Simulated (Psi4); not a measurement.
Input for Psi4:
```
memory 2 GB

molecule {
0 6
C     0.01087352    0.76232142   -0.35451736
O     0.03604346    0.06301074    0.80368470
C     0.04678985   -0.68289431   -0.41305190
H    -0.76746590    1.46394712   -0.59035908
H    -0.84981573   -1.26718433   -0.59441867
H     0.98295372   -1.17741137   -0.63928419
}

set {
  basis 3-21g
  reference uhf
}

energy('mp2')
print_variables()
```

**Question.** What does this run give for the total energy, number of basis functions?

**Answer.** 
The total energy is -150.9516 Eh and the number of basis functions is 33.

The input sets a sextet (five unpaired electrons), an excited spin state of the oxiranyl radical, whose ground state is a doublet. The energy belongs to the sextet solution on which the SCF converged, which isn't shown to be the lowest sextet.
